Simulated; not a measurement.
# One shape, several levels: CH2NO (SMILES C=N[O])

We compute a comparison of 6 runs (UHF/STO-3G, U-revPBE/STO-3G, UB3LYP/STO-3G, UCAM-B3LYP/STO-3G, UPBE/STO-3G, USVWN5/STO-3G) of CH2NO. 

The results are computed with an electronic-structure code.

58 further runs of the same task are left out: 58 set aside as unsound or not needed.

## 1. The system as given

The species is CH2NO (5 atoms), meant as a doublet with charge 0. SMILES: `C=N[O]`. The H5–C1 distance was set to 2.690 Å, away from the relaxed value. At this shape a bond of the SMILES string is far longer than usual.

Bond lengths: C1–N2 1.249 Å, N2–O3 1.213 Å, C1–H4 1.088 Å. Angles: C1–N2–O3 141.9°, N2–C1–H4 123.2°.

## 2. The energy at UHF/STO-3G (run 1)

Contents of in.yaml:

```yaml
crystal:
  periodic: [false, false, false]
  atoms:
    - {symbol: C, position_ang: [0.056386, -1.246157, -0.407584]}
    - {symbol: N, position_ang: [1.068706, -1.688987, 0.175076]}
    - {symbol: O, position_ang: [1.736576, -2.693877, 0.298186]}
    - {symbol: H, position_ang: [-0.556554, -1.846867, -1.076414]}
    - {symbol: H, position_ang: [-0.638170, 1.319140, 0.009570]}
basis:
  gaussian: {orbitals: STO-3G}
magnetization: {spin_polarized: true, initial_magnetization: 1}
hamiltonian: {xc: hf}
accuracy: high
```

On the command line:

```sh
$ dft run in.yaml --threads 1 --pin off --max-ram 2610MiB --events-out events.jsonl --progress --plain --runs-dir runs
```

Output:

```text
Warning: RAYON_NUM_THREADS=1 ignored (pool sized by the plan → 1); use --threads N
Functional definition: HF
  name "HF"
  exchange = exact_x
  correlation = 0
293 factors; integrals over basis functions are off by at most 3.7e-9 eV
mean field evaluation 1: about -4503.7513 eV, gradient 2.1e1 eV
mean field evaluation 2: about -4503.8284 eV, gradient 2.1e1 eV
mean field evaluation 4: about -4510.5883 eV, gradient 6.8e0 eV
mean field evaluation 8: about -4513.0710 eV, gradient 2.0e0 eV
mean field evaluation 16: about -4513.4762 eV, gradient 7.1e-2 eV
mean field evaluation 32: about -4513.0113 eV, gradient 2.7e-1 eV
mean field evaluation 64: about -4505.2597 eV, gradient 1.9e0 eV
mean field evaluation 96: about -4512.9687 eV, gradient 3.0e0 eV
mean field evaluation 128: about -4512.9542 eV, gradient 8.3e-1 eV
mean field evaluation 160: about -4511.0018 eV, gradient 2.4e0 eV
mean field evaluation 192: about -4500.0364 eV, gradient 2.5e1 eV
mean field -4513.47625896 eV, -165.8671931726 hartree, gradient 2.3e-8 eV, S^2 2.063969; 5 other end points of the search recorded, 0 dependent functions left out
reference -4513.47625896 eV, -165.8671931726 hartree; 12, 11 occupied and 5, 6 virtual orbitals, 293 factors
Total energy: -4513.47625896 eV, -165.8671931726 hartree
```

It took 0.22 s on 1 thread of Arm Neoverse V2, shared host.

## 3. The energy at U-revPBE/STO-3G (run 2)

Contents of run.yaml:

```yaml
crystal:
  periodic: [false, false, false]
  atoms:
    - {symbol: C, position_ang: [0.056386, -1.246157, -0.407584]}
    - {symbol: N, position_ang: [1.068706, -1.688987, 0.175076]}
    - {symbol: O, position_ang: [1.736576, -2.693877, 0.298186]}
    - {symbol: H, position_ang: [-0.556554, -1.846867, -1.076414]}
    - {symbol: H, position_ang: [-0.638170, 1.319140, 0.009570]}
basis:
  gaussian:
    orbitals: STO-3G
magnetization:
  spin_polarized: true
  initial_magnetization: 1
hamiltonian:
  xc: {name: revPBE}
accuracy: high
```

On the command line:

```sh
$ dft run run.yaml --threads 1 --pin off --max-ram 2610MiB --events-out events.jsonl --progress --plain --runs-dir runs
```

Output:

```text
Warning: RAYON_NUM_THREADS=1 ignored (pool sized by the plan → 1); use --threads N
Functional definition: revPBE
  name "revPBE"
  parameter kappa = 1.245
  parameter beta = 0.06672455060314922
  exchange = pbe_x(kappa = kappa, mu = beta*pi^2/3)
  correlation = pbe_c(beta = beta)
293 factors; integrals over basis functions are off by at most 3.7e-9 eV
mean field evaluation 1: about -4529.3126 eV, gradient 2.4e1 eV
mean field evaluation 2: about -4489.8427 eV, gradient 6.4e1 eV
mean field evaluation 4: about -4524.3826 eV, gradient 1.2e1 eV
mean field evaluation 8: about -4536.4749 eV, gradient 1.0e0 eV
mean field evaluation 16: about -4536.4166 eV, gradient 1.6e-7 eV
mean field evaluation 32: about -4536.3735 eV, gradient 1.7e0 eV
mean field -4536.41661938 eV, -166.7102358686 hartree, gradient 2.1e-8 eV, S^2 1.083284; 5 other end points of the search recorded, 0 dependent functions left out
reference -4536.41662156 eV, -166.7102359487 hartree; 12, 11 occupied and 5, 6 virtual orbitals, 293 factors
Total energy: -4536.41662156 eV, -166.7102359487 hartree
```

Run time: 2.6 s. Hardware: 1 thread of Arm Neoverse V2, shared host; peak memory 0.12 GiB.

Runs 3 to 5 aren't shown in full; the table further down has their settings and results.

## 4. A single-point energy at USVWN5/STO-3G (run 6)

Changes to in.yaml since step 2:

```diff
@@ -11,3 +11,3 @@
 magnetization: {spin_polarized: true, initial_magnetization: 1}
-hamiltonian: {xc: hf}
+hamiltonian: {xc: {name: SVWN5}}
 accuracy: high
```

On the command line:

```sh
$ dft run in.yaml --threads 1 --pin off --max-ram 2610MiB --events-out events.jsonl --progress --plain --runs-dir runs
```

Output:

```text
Warning: RAYON_NUM_THREADS=1 ignored (pool sized by the plan → 1); use --threads N
Functional definition: SVWN5
  name "SVWN5"
  exchange = slater_x
  correlation = vwn5_c
293 factors; integrals over basis functions are off by at most 3.7e-9 eV
mean field evaluation 1: about -4494.9311 eV, gradient 2.3e1 eV
mean field evaluation 2: about -4452.7784 eV, gradient 6.7e1 eV
mean field evaluation 4: about -4491.8121 eV, gradient 1.6e1 eV
mean field evaluation 8: about -4499.7712 eV, gradient 6.0e-1 eV
mean field evaluation 16: about -4499.7047 eV, gradient 3.4e-3 eV
mean field evaluation 32: about -4498.4311 eV, gradient 5.4e0 eV
mean field -4499.70468896 eV, -165.3610973101 hartree, gradient 5.1e-8 eV, S^2 0.900462; 3 other end points of the search recorded, 0 dependent functions left out
reference -4499.70469052 eV, -165.3610973673 hartree; 12, 11 occupied and 5, 6 virtual orbitals, 293 factors
Total energy: -4499.70469052 eV, -165.3610973673 hartree
```

Run time: 0.88 s. Hardware: 1 thread of Arm Neoverse V2, shared host; peak memory 0.1 GiB.

## 5. All runs side by side

```tsv
run	level	energy (Eh)	⟨S²⟩	wall time
1	UHF/STO-3G	-165.867193	2.064	0.22 s
2	U-revPBE/STO-3G	-166.710236	1.083	2.6 s
3	UB3LYP/STO-3G	-166.708433	1.343	4.2 s
4	UCAM-B3LYP/STO-3G	-166.619587	1.459	5.1 s
5	UPBE/STO-3G	-166.548612	1.061	2.5 s
6	USVWN5/STO-3G	-165.361097	0.900	0.88 s
```

## 6. Outcome

```
           quantity          value
run 6: total energy  -165.36110 Eh
        run 6: ⟨S²⟩          0.900
```

In words: Totals of different functionals can't be ranked against each other. In runs 1, 2, 3, 4, 5, 6 the basis is minimal, so the values are rough. Spin contamination of the reference: run 1 ⟨S²⟩ = 2.06, run 4 ⟨S²⟩ = 1.46, run 3 ⟨S²⟩ = 1.34, run 2 ⟨S²⟩ = 1.08, run 5 ⟨S²⟩ = 1.06, run 6 ⟨S²⟩ = 0.90. Where it is this large, the reference is a mixture of spin states, and values that rest on it are in doubt. All runs together took 15 s, the longest 5.1 s.
